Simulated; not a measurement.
Two isomers of C3H6OS: A = `C=C(O)CS`, B = `C=C(S)OC`.

Calculated with an electronic-structure code (gas phase, PBE0-D4/def2-TZVP geometries, no zero-point term in ΔE). CCSD(T)/CBS is the MP2 limit (def2-TZVPP, def2-QZVPP) plus CCSD(T) − MP2 in def2-TZVPP, frozen cores. DFT in def2-TZVPP. B3LYP here is the variant with VWN-RPA as its local correlation; programs differ in this. One conformer a species, not always the lowest.

Which is lower in electronic energy at CCSD(T)/CBS, and by how much? (Best estimate.)

Computed: A, by 11.9 kcal/mol.

Give E(B) − E(A) in kcal/mol with B2PLYP, CCSD(T)/def2-TZVPP, B3LYP-D4, MP2/def2-TZVPP, PBE0-D4, B3LYP, ωB97M-V. (Estimate.)

Computed: B2PLYP 10.6, CCSD(T)/def2-TZVPP 11.4, B3LYP-D4 10.2, MP2/def2-TZVPP 11.7, PBE0-D4 11.3, B3LYP 10.1, ωB97M-V 11.4. None reverses the order clearly.

Largest T1 diagnostic: 0.012.

From PBE to PBE0 (25 % exact exchange), in def2-TZVPP and without D4, E(B) − E(A) moves by +1.0 kcal/mol.

Wall-clock times of runs on species here (11 atoms): PBE0-D4/def2-TZVPP single point (2 runs), 1.1 to 2.1 s each; CCSD(T)/def2-TZVPP single point (2 runs), 39 s to 1.7 min each. They ran on 4 threads of AMD EPYC 9B45 or Arm Neoverse V2. The hosts were shared, so the times are rough. The program was a development build.
